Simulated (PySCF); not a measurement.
# SiNH4 (SMILES N[SiH2]): USVWN5/STO-6G

What is the vertical ionisation energy of SiNH4 at USVWN5/STO-6G? Input form: a Python script.

Program for the calculation: PySCF 2.14.0.

4 further runs of the same task are left out: 4 set aside as unsound or not needed.

### 1 The structure to begin with

The species is SiNH4 (6 atoms), meant as a doublet with charge 0. SMILES: `N[SiH2]`. Geometry: relaxed at PBE0-D4/def2-TZVP. This is one conformer, not always the lowest.

Bond lengths: N1–Si2 1.725 Å, N1–H3 1.008 Å, N1–H4 1.008 Å, Si2–H5 1.493 Å, Si2–H6 1.493 Å. Angles: N1–Si2–H5 107.3°, N1–Si2–H6 107.3°, Si2–N1–H3 119.9°, Si2–N1–H4 119.9°, H5–Si2–H6 110.5°, H3–N1–H4 110.9°.

### 2 A single-point energy at USVWN5/STO-6G

Input file run.py:

```python
from pyscf import gto, dft

mol = gto.Mole()
mol.atom = '''
N       -0.062300      -0.863500       0.020900
Si       0.307400       0.815300       0.161600
H        0.565000      -1.475900      -0.476400
H       -0.503600      -1.346500       0.787600
H        0.657400       1.307800      -1.204100
H       -0.921600       1.498900       0.664300
'''
mol.max_memory = 1860
mol.charge = 0
mol.basis = 'sto-6g'
mol.verbose = 3
mol.spin = 1
mol.build()

calc0 = dft.UKS(mol, xc='svwn')
calc0.grids.level = 5
calc0.conv_tol = 1e-10
calc0.kernel()
if not calc0.converged:
    calc0 = calc0.newton().run(calc0.mo_coeff, calc0.mo_occ)

e_final = calc0.e_tot
print('E = %.10f Eh' % e_final)
```

Launch:

```sh
OMP_NUM_THREADS=1 python run.py
```

Output:

```text
converged SCF energy = -343.634485247771  <S^2> = 0.75022176  2S+1 = 2.0002217
E = -343.6344852478 Eh
```

Wall time 3.3 s (1 thread of Arm Neoverse V1, shared host); peak memory 0.14 GiB.

### 3 The singlet cation

Input file start.xyz:

```xyz
6
H4NSi
N     -0.062300    -0.863500     0.020900
Si     0.307400     0.815300     0.161600
H      0.565000    -1.475900    -0.476400
H     -0.503600    -1.346500     0.787600
H      0.657400     1.307800    -1.204100
H     -0.921600     1.498900     0.664300
```

Input file job.py:

```python
from pyscf import gto, dft

molecule = gto.Mole()
molecule.atom = 'start.xyz'
molecule.basis = 'sto-6g'
molecule.charge = 1
molecule.max_memory = 1860
molecule.verbose = 3
molecule.build()

mf = dft.RKS(molecule)
mf.xc = 'svwn'
mf.conv_tol = 1e-10
mf.grids.level = 5
mf.kernel()
if not mf.converged:
    mf = mf.newton().run(mf.mo_coeff, mf.mo_occ)

e_tot = mf.e_tot
print('E = %.10f Eh' % e_tot)
```

Launch:

```sh
OMP_NUM_THREADS=1 python job.py
```

Output:

```text
converged SCF energy = -343.467974171022
E = -343.4679741710 Eh
```

It took 3 s on 1 thread of Arm Neoverse V1, shared host; peak memory 0.14 GiB.

### 4 What came out

Level: USVWN5/STO-6G.

| quantity | value |
| --- | --- |
| doublet SiNH4: total energy | -343.63449 Eh |
| doublet SiNH4: dipole moment | 1.54 D |
| doublet SiNH4: HOMO energy (highest over α and β) | -0.11 eV |
| doublet SiNH4: LUMO energy (lowest over α and β) | 1.07 eV |
| doublet SiNH4: ⟨S²⟩ | 0.750 |
| singlet cation: total energy | -343.46797 Eh |
| singlet cation: HOMO energy | -12.61 eV |
| singlet cation: LUMO energy | -8.87 eV |
| singlet cation: HOMO–LUMO gap | 3.74 eV |
| vertical ionisation energy (to the singlet cation) | 4.531 eV |

In words: Removing an electron at fixed nuclei costs 4.53 eV (104 kcal/mol). Only the singlet of the ionised species was computed; a triplet could lie lower. In a minimal basis such a difference can be off by several eV, whatever the method. Mulliken charges (singlet cation) run from -0.46 on N1 to +0.78 on Si2.
